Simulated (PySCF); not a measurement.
C3H2ClNS.
Numbering: `[Cl:1][c:2]1[cH:3][n:4][s:5][cH:6]1` (hydrogens: H7 on C3; H8 on C6)

The same species was optimised twice, with GFN2-xTB and with PBE0-D3(BJ)/def2-SVP (PySCF), and the same property calculations (PySCF, gas phase) were run on both structures.

```csv
coordinate,GFN2-xTB,PBE0-D3(BJ)/def2-SVP,change
N4–S5 (Å),1.629,1.656,+0.027
C2–C3 (Å),1.414,1.426,+0.012
C3–N4 (Å),1.303,1.309,+0.006
C2–C6 (Å),1.369,1.372,+0.003
Cl1–C2 (Å),1.714,1.716,+0.002
S5–C6 (Å),1.709,1.708,-0.001
C3–N4–S5 (°),111.5,109.7,-1.8
N4–S5–C6 (°),94.2,95.4,+1.2
C2–C3–N4 (°),115.1,115.8,+0.7
Cl1–C2–C3 (°),124.6,123.8,-0.8
C2–C6–S5 (°),108.8,108.2,-0.6
C3–C2–C6 (°),110.4,110.9,+0.5
Cl1–C2–C6 (°),125.0,125.3,+0.3
```

Rotational constants: A = 7770, B = 1527, C = 1276 MHz (GFN2-xTB) against A = 7577, B = 1526, C = 1270 MHz (PBE0-D3(BJ)/def2-SVP). Point groups within 0.08 Å: Cs and Cs.

On the GFN2-xTB structure: HOMO (eV) -7.58 [PBE0/pcSseg-1]; LUMO (eV) -1.31 [PBE0/pcSseg-1]; dipole (D) 1.42 [PBE0/pcSseg-1]; GIAO shielding of Cl1 (ppm) 793.7 [PBE0/pcSseg-1]; GIAO shielding of C2 (ppm) 52.4 [PBE0/pcSseg-1]; GIAO shielding of C3 (ppm) 27.1 [PBE0/pcSseg-1]; GIAO shielding of N4 (ppm) -78.6 [PBE0/pcSseg-1]; GIAO shielding of S5 (ppm) 117.9 [PBE0/pcSseg-1]; GIAO shielding of C6 (ppm) 33.7 [PBE0/pcSseg-1].

Question: What do these properties become on the PBE0-D3(BJ)/def2-SVP structure?

Answer: 
| property | level | on GFN2-xTB | on PBE0-D3(BJ)/def2-SVP | change |
| --- | --- | --- | --- | --- |
| HOMO (eV) | PBE0/pcSseg-1 | -7.58 | -7.54 | +0.04 |
| LUMO (eV) | PBE0/pcSseg-1 | -1.31 | -1.37 | -0.06 |
| dipole (D) | PBE0/pcSseg-1 | 1.42 | 1.48 | +0.06 |
| energy, GFN2-xTB geometry as zero (kcal/mol) | PBE0/pcSseg-1 | 0.0 | -0.7 | -0.7 |
| GIAO shielding of Cl1 (ppm) | PBE0/pcSseg-1 | 793.7 | 786.0 | -7.7 |
| GIAO shielding of C2 (ppm) | PBE0/pcSseg-1 | 52.4 | 51.1 | -1.3 |
| GIAO shielding of C3 (ppm) | PBE0/pcSseg-1 | 27.1 | 23.4 | -3.7 |
| GIAO shielding of N4 (ppm) | PBE0/pcSseg-1 | -78.6 | -86.5 | -7.9 |
| GIAO shielding of S5 (ppm) | PBE0/pcSseg-1 | 117.9 | 99.3 | -18.6 |
| GIAO shielding of C6 (ppm) | PBE0/pcSseg-1 | 33.7 | 33.4 | -0.3 |

The heavy atoms differ by 0.014 Å rms after alignment. Among bonds between heavy atoms N4–S5 changes most (+0.027 Å). Changes are differences of the printed values. Neither structure is proved a minimum here.

Wall times with 8 atoms in the input: PBE0/pcSseg-1 NMR shielding (2 runs), 9.5 to 9.7 s each; PBE0-D3(BJ)/def2-SVP geometry optimisation, 18 s. They ran on one thread of Arm Neoverse V1 (where recorded). The times give a sense of scale, and aren't a controlled comparison. Some hosts were shared with other jobs, which can slow a run.
